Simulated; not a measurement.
C3H3, charge -1, quintet, at a GFN2-xTB geometry of the parent state (a higher spin typed on purpose: for a closed-shell molecule this is an excited state) (a gas-phase anion, which may not be bound at this level); HF/aug-cc-pVDZ.

The input:
Input:
```yaml
crystal:
  periodic: [false, false, false]
  atoms:
    - {symbol: C, position_ang: [0.01518375, -0.05215635, 0.80692694]}
    - {symbol: C, position_ang: [0.00358775, -0.76678282, -0.60757516]}
    - {symbol: C, position_ang: [-0.01975703, 0.56152495, -0.52766124]}
    - {symbol: H, position_ang: [0.93576145, -0.00004142, 1.42844009]}
    - {symbol: H, position_ang: [-0.88424711, -0.03395622, 1.46049464]}
    - {symbol: H, position_ang: [-0.04560120, 1.57848298, -0.91907802]}
basis:
  gaussian:
    orbitals: aug-cc-pVDZ
hamiltonian:
  xc: hf
total_charge: -1
magnetization: {spin_polarized: true, initial_magnetization: 4}
```

It wrote (shortened):

```
Functional definition: HF
1056 factors; their error is unknown
mean field evaluation 1: about -3123.3215 eV, gradient 2.2e1 eV
mean field evaluation 2: about -3127.1320 eV, gradient 2.0e1 eV
mean field evaluation 4: about -3130.0096 eV, gradient 2.5e0 eV
mean field evaluation 8: about -3130.2807 eV, gradient 4.6e-1 eV
mean field evaluation 16: about -3130.4369 eV, gradient 4.0e-2 eV
mean field evaluation 32: about -3128.1697 eV, gradient 3.4e-1 eV
mean field evaluation 64: about -3130.1776 eV, gradient 1.5e-1 eV
mean field evaluation 96: about -3130.4354 eV, gradient 5.1e-2 eV
mean field evaluation 128: about -3129.5589 eV, gradient 2.1e0 eV
mean field evaluation 160: about -3130.4308 eV, gradient 6.8e-2 eV
mean field evaluation 192: about -3129.0676 eV, gradient 3.8e0 eV
mean field evaluation 224: about -3128.2398 eV, gradient 2.4e0 eV
mean field evaluation 256: about -3126.9336 eV, gradient 1.1e1 eV
mean field evaluation 288: about -3126.7153 eV, gradient 1.0e1 eV
mean field evaluation 320: about -3123.3217 eV, gradient 2.2e1 eV
mean field evaluation 352: about -3130.4369 eV, gradient 5.4e-4 eV
mean field -3130.43688974 eV, -115.0414338117 hartree, gradient 7.7e-6 eV, S^2 6.024690; 7 other end points of the search recorded, 0 dependent functions left out
reference -3130.43688974 eV, -115.0414338117 hartree; 13, 9 occupied and 83, 87 virtual orbitals, 1056 factors
Total energy: -3130.43688974 eV, -115.0414338117 hartree
```
